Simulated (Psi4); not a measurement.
**[NH4]+ (ammonium) at TDA-wB97X/def2-TZVP (save jk yes, sweep point 8)**

Aim: the vertical excitations of [NH4]+ (ammonium). 

Program for the calculation: Psi4 1.11.

4 further runs of the same task are left out: 4 set aside as unsound or not needed.

### 1 Starting point

[NH4]+ has 5 atoms, charge +1, and is taken as a singlet. SMILES: `[NH4+]`. Geometry: relaxed at PBE0-D4/def2-TZVP.

Bond lengths: N1–H2 1.024 Å, N1–H3 1.024 Å, N1–H4 1.024 Å, N1–H5 1.024 Å. Angles: H2–N1–H3 109.5°, H2–N1–H4 109.5°, H2–N1–H5 109.5°, H3–N1–H4 109.5°, H3–N1–H5 109.5°, H4–N1–H5 109.5°.

### 2 The vertical excitations at TDA-wB97X/def2-TZVP (save jk yes, sweep point 8)

calc.dat reads:

```
memory 1600 mb

molecule system {
  1 1
  N      0.000010     0.000010     0.000000
  H      0.453330    -0.447860     0.801010
  H     -0.972430     0.216180     0.235210
  H      0.023940    -0.633460    -0.803650
  H      0.495160     0.865130    -0.232580
  units angstrom
  symmetry c1
}

set globals {
  basis def2-TZVP
  puream true
  scf_type pk
  dft_radial_points 99
  dft_spherical_points 590
  save_jk true
}

from psi4.driver.procrouting.response.scf_response import tdscf_excitations
e_tot, wfn = energy("wb97x", return_wfn=True)
states = tdscf_excitations(wfn, states=4, tda=True)
```

Run with:

```sh
$ psi4 -n 1 calc.dat calc.out
```

calc.out:

```text
Psi4 1.11 release

   => Loading Basis Set <=

    Name: DEF2-TZVP
    Role: ORBITAL
    Keyword: BASIS

         ---------------------------------------------------------
                                   SCF
                              RKS Reference
                        1 Threads,   1525 MiB Core
         ---------------------------------------------------------

  ==> Geometry <==

    Molecular point group: c1
    Full point group: C1

    Geometry (in Angstrom), charge = 1, multiplicity = 1:

       Center              X                  Y                   Z               Mass
    ------------   -----------------  -----------------  -----------------  -----------------
         N            0.000002235342     0.000002794178     0.000000558836    14.003074004430
         H            0.453322235342    -0.447867205822     0.801010558836     1.007825032230
         H           -0.972437764658     0.216172794178     0.235210558836     1.007825032230
         H            0.023932235342    -0.633467205822    -0.803649441164     1.007825032230
         H            0.495152235342     0.865122794178    -0.232579441164     1.007825032230

  Running in c1 symmetry.

  Rotational constants: A =      5.98718  B =      5.98685  C =      5.98680 [cm^-1]
  Rotational constants: A = 179491.04920  B = 179481.30006  C = 179479.65772 [MHz]
  Nuclear repulsion =   16.375270078084789

  Charge       = 1
  Multiplicity = 1
  Electrons    = 10
  Nalpha       = 5
  Nbeta        = 5

  ==> Algorithm <==

  SCF Algorithm Type is PK.
  DIIS enabled.
  MOM disabled.
  Fractional occupation disabled.
  Guess Type is SAD.
  Energy threshold   = 1.00e-06
  Density threshold  = 1.00e-06
  Integral threshold = 1.00e-12

  ==> Primary Basis <==

  Basis Set: DEF2-TZVP
    Blend: DEF2-TZVP
    Number of shells: 27
    Number of basis functions: 55
    Number of Cartesian functions: 60
    Spherical Harmonics?: true
    Max angular momentum: 3

  ==> DFT Potential <==

   => LibXC <=

    Version 7.1.2

   => Composite Functional: WB97X <=

    wB97X Hyb-GGA Exchange-Correlation Functional

    Deriv               =              1
    GGA                 =           TRUE
    Meta                =          FALSE

    Exchange Hybrid     =           TRUE
    MP2 Hybrid          =          FALSE

   => Exchange-Correlation Functionals <=

    1.0000   wB97X range-separated functional

   => Exact (HF) Exchange <=

    0.8423            HF,LR [omega = 0.3000]
    0.1577               HF

   => LibXC Density Thresholds  <==

    XC_HYB_GGA_XC_WB97X:  1.00E-14

   => Molecular Quadrature <=

    Radial Scheme          =       TREUTLER
    Pruning Scheme         =           NONE
    Nuclear Scheme         =       TREUTLER

    Blocking Scheme        =         OCTREE
    BS radius alpha        =              1
    Pruning alpha          =              1
    Radial Points          =             99
    Spherical Points       =            590
    Total Points           =         281389
    Total Blocks           =           2095
    Max Points             =            256
    Max Functions          =             55
    Weights Tolerance      =       1.00E-15

  ==> Integral Setup <==

  Using in-core PK algorithm.
   Calculation information:
      Number of atoms:                   5
      Number of AO shells:              27
      Number of primitives:             44
      Number of atomic orbitals:        60
      Number of basis functions:        55

      Integral cutoff                 1.00e-12
      Number of threads:                 1

  Performing in-core PK
  Using 3559710 doubles for integral storage.
  We computed 71631 shell quartets total.
  Whereas there are 71631 unique shell quartets.

  Computing range-separated integrals for PK
  We computed 71631 wK shell quartets total.
  Whereas there are 71631 wK unique shell quartets.

  ==> DiskJK: Disk-Based J/K Matrices <==

    J tasked:                  Yes
    K tasked:                  Yes
    wK tasked:                 Yes
    Omega:               3.000E-01
    Memory [MiB]:              704
    Schwarz Cutoff:          1E-12

  Cached 100.0% of DFT collocation blocks in 0.430 [GiB].

  Minimum eigenvalue in the overlap matrix is 4.3896995055E-03.
  Reciprocal condition number of the overlap matrix is 6.4867681658E-04.
    Using symmetric orthogonalization.

  ==> Pre-Iterations <==

  SCF Guess: Superposition of Atomic Densities via on-the-fly atomic UHF (no occupation information).

   -------------------------
    Irrep   Nso     Nmo
   -------------------------
     A         55      55
   -------------------------
    Total      55      55
   -------------------------

  ==> Iterations <==

                        Total Energy        Delta E     RMS |[F,P]|

   @RKS iter SAD:   -56.87903683364239   -5.68790e+01   0.00000e+00
   @RKS iter   1:   -56.83579612977400    4.32407e-02   7.48687e-03 ADIIS/DIIS
   @RKS iter   2:   -56.87233999805241   -3.65439e-02   5.44645e-03 ADIIS/DIIS
   @RKS iter   3:   -56.90465619771816   -3.23162e-02   5.35655e-04 ADIIS/DIIS
   @RKS iter   4:   -56.90517053005711   -5.14332e-04   4.66251e-05 DIIS
   @RKS iter   5:   -56.90517420625730   -3.67620e-06   3.31012e-06 DIIS
   @RKS iter   6:   -56.90517424779429   -4.15370e-08   5.47531e-07 DIIS
  Energy and wave function converged.

  ==> Post-Iterations <==

   Electrons on quadrature grid:
      Ntotal   =   10.0000000761 ; deviation = 7.612e-08

    Orbital Energies [Eh]
    ---------------------

    Doubly Occupied:

       1A    -14.764660     2A     -1.373336     3A     -0.933663
       4A     -0.933649     5A     -0.933645

    Virtual:

       6A     -0.129978     7A     -0.044397     8A     -0.044394
       9A     -0.044392    10A      0.101169    11A      0.101170
      12A      0.101178    13A      0.267186    14A      0.329196
      15A      0.329198    16A      0.329200    17A      0.460614
      18A      0.620782    19A      0.620796    20A      1.020416
      21A      1.020419    22A      1.020423    23A      1.368055
      24A      1.368072    25A      1.368078    26A      1.638384
      27A      1.638402    28A      1.638408    29A      1.648996
      30A      2.026776    31A      2.026845    32A      2.026866
      33A      2.232671    34A      2.232771    35A      2.232776
      36A      2.232786    37A      2.329601    38A      2.329675
      39A      2.807679    40A      2.999971    41A      2.999997
      42A      3.000120    43A      4.169651    44A      4.169667
      45A      4.169697    46A      4.294467    47A      4.294491
      48A      4.587599    49A      4.587615    50A      4.587622
      51A      5.083744    52A      5.083857    53A      5.083876
      54A      5.602050    55A     31.248097

    Final Occupation by Irrep:
              A
    DOCC [     5 ]
    NA   [     5 ]
    NB   [     5 ]

  @RKS Final Energy:   -56.90517424779429

   => Energetics <=

    Nuclear Repulsion Energy =             16.3752700780847888
    One-Electron Energy =                -105.0194709585966564
    Two-Electron Energy =                  37.3123789288942405
    DFT Exchange-Correlation Energy =      -5.5733522961766617
    Empirical Dispersion Energy =           0.0000000000000000
    VV10 Nonlocal Energy =                  0.0000000000000000
    Total Energy =                        -56.9051742477942923

Computation Completed

Properties will be evaluated at   0.000000,   0.000000,   0.000000 [a0]

Properties computed using the SCF density matrix

 Multipole Moments:

 ------------------------------------------------------------------------------------
     Multipole            Electronic (a.u.)      Nuclear  (a.u.)        Total (a.u.)
 ------------------------------------------------------------------------------------

 L = 1.  Multiply by 2.5417464519 to convert [e a0] to [Debye]
 Dipole X            :          0.0000150           -0.0000291           -0.0000141
 Dipole Y            :          0.0000143           -0.0000364           -0.0000221
 Dipole Z            :          0.0000024           -0.0000073           -0.0000049
 Magnitude           :                                                    0.0000267

 ------------------------------------------------------------------------------------

	total time  =          5 seconds =       0.08 minutes

******************************************************************************************
**********                               WARNING                                **********
**********       The names of excited state variables changed between 1.5       **********
**********     and 1.6. For a quick solution, remove the symmetry specifier     **********
**********   from the variable name. For full details, see 'Notes on Psivars'   **********
**********                        in the documentation.                         **********
******************************************************************************************

         ---------------------------------------------------------
                         TDSCF excitation energies
         ---------------------------------------------------------

  ==> Options <==

     Residual threshold  : 1.0000e-04
     Initial guess       : denominators
     Reference           : RHF
     Solver type         : TDA (Davidson)

  ==> Requested Excitations <==

      4 singlet states with A symmetry

  ==> Seeking the lowest 4 singlet states with A symmetry

                         Generalized Davidson Solver

  ==> Options <==

    Max number of iterations        = 60
    Eigenvector tolerance           = 1.0000e-04
    Max number of expansion vectors = 800

  => Iterations <=
                           Max[D[value]]     Max[|R|]   # vectors
  DavidsonSolver iter   1:   6.45822e-01  6.25914e-02     16
  DavidsonSolver iter   2:   5.97314e-03  1.53804e-02     20
  DavidsonSolver iter   3:   1.06894e-04  2.93941e-03     24
  DavidsonSolver iter   4:   4.15499e-06  5.35096e-04     28
  DavidsonSolver iter   5:   1.86940e-07  7.40297e-05     32      Converged

******************************************************************************************
**********                               WARNING                                **********
**********  Length-gauge rotatory strengths are **NOT** gauge-origin invariant  **********
******************************************************************************************

                                    Excitation Energy         Total Energy        Oscillator Strength             Rotatory Strength
     #   Sym: GS->ES (Trans)        au              eV              au          au (length)    au (velocity)    au (length)    au (velocity)
    ---- -------------------- --------------- --------------- --------------- --------------- --------------- --------------- ---------------
     1        A->A (1 A)       0.57063         15.52763       -56.33454        0.1931          0.1854          0.0000          0.0000
     2        A->A (1 A)       0.57063         15.52775       -56.33454        0.1931          0.1854          0.0000          0.0000
     3        A->A (1 A)       0.57065         15.52812       -56.33453        0.1932          0.1854          0.0000          0.0000
     4        A->A (1 A)       0.63983         17.41070       -56.26534        0.0000          0.0000         -0.0000         -0.0000

Contributing excitations
Only contributions with abs(coeff) > 1.00e-01 will be printed:

Excited State    1 (1 A):   0.57063 au   79.85 nm f = 0.1931
  Sums of squares: Xssq =  1.000000e+00
      5a  ->   6a    -0.994771 (98.957%)

Excited State    2 (1 A):   0.57063 au   79.85 nm f = 0.1931
  Sums of squares: Xssq =  1.000000e+00
      4a  ->   6a    -0.994740 (98.951%)

Excited State    3 (1 A):   0.57065 au   79.84 nm f = 0.1932
  Sums of squares: Xssq =  1.000000e+00
      3a  ->   6a    -0.995017 (99.006%)

Excited State    4 (1 A):   0.63983 au   71.21 nm f = 0.0000
  Sums of squares: Xssq =  1.000000e+00
      4a  ->   7a     0.687219 (47.227%)
      5a  ->   8a    -0.687810 (47.308%)

******************************************************************************************
**********                               WARNING                                **********
**********       The names of excited state variables changed between 1.5       **********
**********     and 1.6. For a quick solution, remove the symmetry specifier     **********
**********   from the variable name. For full details, see 'Notes on Psivars'   **********
**********                        in the documentation.                         **********
******************************************************************************************

    Psi4 run time: 0:00:18.16
```

Wall time 20 s (1 thread of Intel Xeon at 2.70GHz, shared host); peak memory 0.7 GiB.

The roots found:

```tsv
excited state	energy (eV)	strength	label
1	15.528	0.1931	A 1
2	15.528	0.1931	A 1
3	15.528	0.1932	A 1
4	17.411	0.0000	A 1
```

### 3 Results

At TDA-wB97X/def2-TZVP (save jk yes, sweep point 8):

```
                                quantity         value
       ground-state or mean-field energy  -56.90517 Eh
  HOMO energy (wB97X Kohn–Sham orbitals)     -25.41 eV
  LUMO energy (wB97X Kohn–Sham orbitals)      -3.54 eV
HOMO–LUMO gap (wB97X Kohn–Sham orbitals)      21.87 eV
                lowest excitation energy      15.53 eV
```

What this shows: The brightest of the 4 transitions from the ground state lies at 15.53 eV (80 nm, f = 0.579, degenerate roots summed). The basis has no diffuse functions, so Rydberg states are missing or pushed up, and the true lowest state may lie lower.
